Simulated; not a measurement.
System: SiSe₂ (Ibam, No. 72). Method: PBE0 (plane waves, PAW).

Numerical settings: plane-wave cutoff 460 eV, 6×6×6 k mesh, Fermi–Dirac smearing 0.01 eV, scalar-relativistic PAW data made under PBE.

Cell (relaxed at this level):

```xyz
6
Lattice="-3.3164 5.4363 2.9452 3.3164 -5.4363 2.9452 3.3164 5.4363 -2.9452" Properties=species:S:1:pos:R:3 pbc="T T T"
Si     0.0000     0.0000     4.4177
Si     0.0000     0.0000     1.4726
Se     1.2404     1.2179     0.0000
Se     2.0761     4.2184     2.9452
Se     1.2404    -1.2179     2.9452
Se     2.0761     6.6543     0.0000
```

Question: Predict the band gap, smallest direct gap on the k points sampled and direct gap at Γ.

Answer: 
band gap: 3.99 eV (indirect)
smallest direct gap on the k points sampled: 4.17 eV
direct gap at Γ: 4.96 eV

Note: the volume lies 25 % above that of the published cell; the crystal consists of separate chains of edge-sharing SiSe₄ tetrahedra and the level has no dispersion term, so the spacing between chains rests on weak binding.

Spin–orbit coupling is not included.

The computed numbers hold no vibrational or temperature effects.

The program is a quantum-chemistry and plane-wave code.
